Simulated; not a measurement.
Cost and result for the atomization energy of `OC1COC1` (11 atoms, 11 bonds).

```xyz
11

O    -0.002   -1.397   -1.005
C     0.124   -0.078   -0.559
C    -1.113    0.452    0.159
O    -0.318    0.907    1.264
C     0.823    0.184    0.782
H     0.759   -1.621   -1.546
H     0.472    0.587   -1.357
H    -1.672    1.264   -0.312
H    -1.795   -0.357    0.446
H     1.728    0.799    0.781
H     0.995   -0.739    1.348
```

Charge 0, multiplicity 1. The geometry is a stationary point of PBE0-D4/def2-TZVP. It is one conformer, not always the lowest. Program: an electronic-structure code. All runs use 4 threads of an INTEL XEON PLATINUM 8581C on a shared host. Times are those of one run each, without the atoms' runs, and a repeat can differ threefold. Electronic energies, without spin–orbit coupling; frozen cores. CCSD(T)/CBS adds CCSD(T) − MP2 in def2-TZVPP to the MP2 limit, and its time is that of the two runs behind it. T1 = 0.011. B3LYP takes the VWN-RPA correlation (the form of Gaussian; ORCA's B3LYP/G).

CCSD(T)/CBS is a level of theory with its own doubt, some kJ/mol a heavy atom from the limit and from the frozen cores, so smaller differences don't rank the functionals.

```tsv
level	functions	wall time
PBE-D4/def2-TZVPP (with forces)	239	1.2 s
PBE0-D4/def2-TZVPP	239	1.3 s
r2SCAN-D4/def2-TZVPP (with forces)	239	1.9 s
B3LYP-D4/def2-TZVPP (with forces)	239	2 s
B2PLYP/def2-TZVPP	239	2.6 s
ωB97X-V/def2-TZVPP	239	3.1 s
ωB97M-V/def2-TZVPP (with forces)	239	4.3 s
MP2/def2-QZVPP	465	12 s
CCSD(T)/def2-TZVPP	239	52 s
CCSD(T)/CBS(def2)	–	63 s
```

(1) What atomization energy does each give, and how far from CCSD(T)/CBS? (An estimate is asked.)

## Answers

(1) Computed: 
```
                             level  atomization (kJ/mol)  difference from CCSD(T)/CBS  per bond
   PBE-D4/def2-TZVPP (with forces)                4519.5                        136.8      12.4
                PBE0-D4/def2-TZVPP                4411.3                         28.6       2.6
r2SCAN-D4/def2-TZVPP (with forces)                4391.8                          9.1       0.8
 B3LYP-D4/def2-TZVPP (with forces)                4370.0                        -12.7      -1.1
                 B2PLYP/def2-TZVPP                4332.2                        -50.5      -4.6
                ωB97X-V/def2-TZVPP                4395.3                         12.6       1.1
  ωB97M-V/def2-TZVPP (with forces)                4398.7                         16.0       1.5
                    MP2/def2-QZVPP                4432.8                         50.1       4.6
                CCSD(T)/def2-TZVPP                4267.7                       -115.0     -10.5
                 CCSD(T)/CBS(def2)                4382.7                          0.0       0.0
```

The D4 term adds +28.0 kJ/mol with B3LYP and +14.5 kJ/mol with PBE0; it sums over pairs of atoms, weighted by their polarisabilities, and B3LYP, whose exchange is more repulsive, gets the larger term. In def2-TZVPP, CCSD(T) changes the Hartree–Fock value by +1196.2 kJ/mol (the triples alone add +73.4 kJ/mol) and MP2 changes it by +1293.6 kJ/mol; breaking electron pairs costs correlation energy, which Hartree–Fock lacks. From PBE to PBE0 (25 % exact exchange), in def2-TZVPP and without D4, the atomization energy moves by −105.2 kJ/mol: exact exchange takes away binding that semilocal exchange gives to molecules.

Hardware used for the timed runs behind this: 2 to 4 threads of Intel Xeon Platinum 8581C (where recorded). Some machines were shared with other jobs. The program was a development build.
